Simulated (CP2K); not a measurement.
**SiH4O (silanol) at GFN1-xTB**

What is the vertical singlet–triplet gap of SiH4O (silanol) at GFN1-xTB? 

The calculation is run with CP2K 2026.2.

8 further runs of the same task are left out: 5 that didn't finish, 3 set aside as unsound or not needed. Runs told in other sessions of the task aren't counted.

## Step 1: Starting point

SiH4O: 6 atoms, total charge 0, spin state singlet. SMILES: `O[SiH3]`. Geometry: relaxed at PBE0-D4/def2-TZVP.

Bond lengths: O1–Si2 1.648 Å, O1–H3 0.957 Å, Si2–H4 1.489 Å, Si2–H5 1.481 Å, Si2–H6 1.489 Å. Angles: O1–Si2–H4 111.7°, O1–Si2–H5 105.9°, O1–Si2–H6 111.7°, Si2–O1–H3 117.9°, H4–Si2–H5 109.9°, H4–Si2–H6 107.9°, H5–Si2–H6 109.9°.

## Step 2: A single-point energy at GFN1-xTB

molecule.xyz reads:

```xyz
6

O      0.636700    -1.030300     0.419000
Si    -0.035700     0.346500    -0.187000
H      0.069100    -1.629200     0.904700
H     -1.128300     0.045700    -1.152800
H      1.060500     1.064900    -0.875600
H     -0.602300     1.202400     0.891700
```

qs.inp reads:

```
&FORCE_EVAL
  METHOD Quickstep
  &DFT
    CHARGE 0
    MULTIPLICITY 1
    &QS
      METHOD XTB
      EPS_DEFAULT 1.0E-10
      &XTB
        GFN_TYPE 1
        CHECK_ATOMIC_CHARGES F
      &END XTB
    &END QS
    &POISSON
      PERIODIC NONE
      POISSON_SOLVER ANALYTIC
    &END POISSON
    &SCF
      SCF_GUESS ATOMIC
      EPS_SCF 1.0E-06
      MAX_SCF 100
      &DIAGONALIZATION
        ALGORITHM STANDARD
      &END DIAGONALIZATION
      &MIXING
        METHOD BROYDEN_MIXING
        ALPHA 0.3
        NBUFFER 8
      &END MIXING
    &END SCF
    # extra output
    &PRINT
      &MOMENTS
        PERIODIC F
        REFERENCE COM
        MAX_MOMENT 1
      &END MOMENTS
      &MO ON
        ENERGIES T
        OCCUPATION_NUMBERS T
        NDIGITS 6
        &EACH
          QS_SCF 0
        &END EACH
        ADD_LAST NUMERIC
      &END MO
      &HIRSHFELD OFF
      &END HIRSHFELD
    &END PRINT
  &END DFT
  &SUBSYS
    &CELL
      ABC [angstrom] 10.2 10.8 10.1
      PERIODIC NONE
    &END CELL
    &TOPOLOGY
      COORD_FILE_NAME molecule.xyz
      COORD_FILE_FORMAT XYZ
      &CENTER_COORDINATES
      &END CENTER_COORDINATES
    &END TOPOLOGY
  &END SUBSYS
&END FORCE_EVAL

&GLOBAL
  PROJECT_NAME qs
  RUN_TYPE ENERGY
  PRINT_LEVEL MEDIUM
&END GLOBAL
```

Run with:

```console
$ OMP_NUM_THREADS=1 cp2k.psmp -i qs.inp -o qs.out
```

Output:

```text
CP2K| version string:                                       CP2K version 2026.2
[...]
 GLOBAL| Method name                                                        CP2K
[...]
 GLOBAL| Run type                                                         ENERGY
[...]
                             - Atoms:                                          6
[...]
                             - Spherical basis functions:                     21
[...]
 Number of electrons:                                                         14
[...]
     1 NoMix/Diag. 0.30E+00    0.0     0.61921768        -8.7053830875 -8.71E+00
[...]
    31 Broy./Diag. 0.30E+00    0.0     0.00000027        -8.7950731998 -1.07E-06
  *** SCF run converged in    31 steps ***
[...]
 TB_DIPOLE| Moment [Debye]         -1.12661171      -0.65820525       0.66359255
 TB_DIPOLE| Derivative [a.u.]       0.00000000       0.00000000       0.00000000
[...]
 ENERGY| Total FORCE_EVAL ( QS ) energy [hartree]             -8.795073199802127
[...]
```

Run time: 0.28 s. Hardware: 1 thread of Arm Neoverse V2, shared host.

## Step 3: The triplet at the same level

molecule.xyz is that of step 2.

mol.inp reads:

```
&GLOBAL
 PROJECT_NAME mol
 RUN_TYPE ENERGY
 PRINT_LEVEL MEDIUM
&END GLOBAL

&FORCE_EVAL
 METHOD Quickstep
 &DFT
  MULTIPLICITY 3
  UKS T
  &QS
   METHOD XTB
   EPS_DEFAULT 1.0E-10
   &XTB
    GFN_TYPE 1
    CHECK_ATOMIC_CHARGES F
   &END XTB
  &END QS
  &POISSON
   PERIODIC NONE
   POISSON_SOLVER ANALYTIC
  &END POISSON
  ! SCF settings
  &SCF
   SCF_GUESS ATOMIC
   EPS_SCF 1.0E-06
   MAX_SCF 40
   &OT
    MINIMIZER CG
    PRECONDITIONER FULL_SINGLE_INVERSE
   &END OT
   &OUTER_SCF
    EPS_SCF 1.0E-06
    MAX_SCF 10
   &END OUTER_SCF
  &END SCF
  &PRINT
   &MOMENTS
    PERIODIC F
    REFERENCE COM
    MAX_MOMENT 1
   &END MOMENTS
   &MO_CUBES
    NLUMO 3
    NHOMO -1
    WRITE_CUBE F
   &END MO_CUBES
   &HIRSHFELD OFF
   &END HIRSHFELD
  &END PRINT
 &END DFT
 &SUBSYS
  ! box in angstrom
  &CELL
   ABC 10.2 10.8 10.1
   PERIODIC NONE
  &END CELL
  &TOPOLOGY
   COORD_FILE_NAME molecule.xyz
   COORD_FILE_FORMAT XYZ
   &CENTER_COORDINATES
   &END CENTER_COORDINATES
  &END TOPOLOGY
 &END SUBSYS
&END FORCE_EVAL
```

Run with:

```console
$ OMP_NUM_THREADS=1 cp2k.psmp mol.inp > mol.out
```

Output:

```text
CP2K| version string:                                       CP2K version 2026.2
[...]
 GLOBAL| Method name                                                        CP2K
[...]
 GLOBAL| Run type                                                         ENERGY
[...]
                             - Atoms:                                          6
[...]
                             - Spherical basis functions:                     21
[...]
 Number of electrons:                                                          8
[...]
     1 OT CG       0.80E-01    0.0     0.06467956        -8.4086461498 -8.41E+00
[...]
     8 OT CG       0.17E+00    0.0     0.00000073        -8.5066513394 -5.23E-11
  *** SCF run converged in     8 steps ***
[...]
 TB_DIPOLE| Moment [Debye]         -2.20922534       0.61737557      -0.66700030
 TB_DIPOLE| Derivative [a.u.]       0.00000000       0.00000000       0.00000000
[...]
 ENERGY| Total FORCE_EVAL ( QS ) energy [hartree]             -8.506651339380287
[...]
```

Wall time 0.96 s (1 thread of Arm Neoverse V2, shared host).

## Step 4: Summary of results

At GFN1-xTB:

| quantity | value |
| --- | --- |
| singlet: total energy | -8.79507 Eh |
| singlet: dipole moment (from atomic charges alone) | 1.46 D |
| singlet: HOMO energy | -12.33 eV |
| singlet: dispersion energy | -2.67 kJ/mol |
| triplet: total energy | -8.50665 Eh |
| triplet: dipole moment (from atomic charges alone) | 2.39 D |
| triplet: HOMO energy (highest over α and β) | -4.40 eV |
| triplet: dispersion energy | -2.67 kJ/mol |
| vertical energy of the triplet above the singlet | 7.848 eV |

In words: The method runs without spin polarisation, so open shells lack the exchange term that lowers high spin: such gaps come out too high and can have the wrong sign. At this shape the triplet lies 7.85 eV (181 kcal/mol) above the singlet. The dipole (singlet) comes from point charges on the atoms alone, without atomic dipoles, so it is partial. The dipole (triplet) comes from point charges on the atoms alone, without atomic dipoles, so it is partial.
